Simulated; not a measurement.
in.yaml

```yaml
crystal:
  periodic: [false, false, false]
  atoms:
    - {symbol: B, position_ang: [-0.176189, 0.000000, 0.000000]}
    - {symbol: H, position_ang: [-0.772923, 1.033571, 0.000000]}
    - {symbol: H, position_ang: [-0.772922, -1.033571, 0.000000]}
    - {symbol: H, position_ang: [1.162811, 0.000000, 0.000000]}
    - {symbol: H, position_ang: [2.272811, 0.000000, 0.000000]}
basis:
  gaussian: {orbitals: cc-pVDZ}
magnetization: {spin_polarized: false, initial_magnetization: 1}
correlation: {method: ccsdt_q, electrons: outside_noble_gas}
```

```sh
$ dft run in.yaml --threads 1 --pin off --events-out ev --progress --plain --max-ram 2816MiB --backend cpu
```

(1) Roughly how long does this take on 1 thread of AMD EPYC 7R13, shared host, and how much host memory?

```
604 factors; integrals over basis functions are off by at most 1.9e-7 eV
mean field evaluation 1: about -729.8916 eV, gradient 9.8e0 eV
mean field evaluation 2: about -729.8915 eV, gradient 9.8e0 eV
mean field evaluation 4: about -730.7283 eV, gradient 1.2e0 eV
mean field evaluation 8: about -730.7735 eV, gradient 8.0e-4 eV
mean field evaluation 16: about -730.7735 eV, gradient 1.5e-1 eV
mean field evaluation 32: about -728.1535 eV, gradient 4.0e-2 eV
mean field -730.77354029 eV, -26.8554322696 hartree, gradient 1.9e-6 eV, S^2 0.750000; 1 other end points of the search recorded, 0 dependent functions left out
determinant -730.77354029 eV, -26.8554322696 hartree, with singles and doubles -734.36438458 eV, -26.9873933634 hartree
determinant -728.15348031 eV, -26.7591468411 hartree, with singles and doubles -732.29866655 eV, -26.9114796259 hartree
1 core orbitals not correlated: weight in the atoms' cores, before any rotation towards them, 1.000 or more for the frozen orbitals, at most 0.000 for the correlated occupied ones
reference -730.77354029 eV, -26.8554322696 hartree; 4, 3 occupied and 29, 30 virtual orbitals, 604 factors
second order -2.76745094 eV of doubles, -0.07222488 eV of singles
cycle   1  -3.38258690 eV  change   -5.4e-1 eV  update   5.4e-2
cycle   2  -3.64471618 eV  change   -2.6e-1 eV  update   2.3e-2
cycle   3  -3.65763925 eV  change   -1.3e-2 eV  update   8.6e-3
cycle   4  -3.66241161 eV  change   -4.8e-3 eV  update   4.1e-3
cycle   5  -3.66156898 eV  change    8.4e-4 eV  update   1.3e-3
cycle   6  -3.66129008 eV  change    2.8e-4 eV  update   3.9e-4
cycle   7  -3.66156266 eV  change   -2.7e-4 eV  update   1.5e-4
cycle   8  -3.66159143 eV  change   -2.9e-5 eV  update   5.7e-5
cycle   9  -3.66156257 eV  change    2.9e-5 eV  update   2.5e-5
cycle  10  -3.66156620 eV  change   -3.6e-6 eV  update   8.4e-6
cycle  11  -3.66156979 eV  change   -3.6e-6 eV  update   3.5e-6
cycle  12  -3.66157012 eV  change   -3.3e-7 eV  update   1.4e-6
cycle  13  -3.66157007 eV  change    4.4e-8 eV  update   6.3e-7
perturbative correction -0.00148745 eV, -0.0000546629 hartree
Total energy: -734.43659782 eV, -26.9900471508 hartree
```

For the same geometry and basis full CI lies 0.4 meV lower.

## Answers

(1) 4.5 s wall and 0.2 GiB.
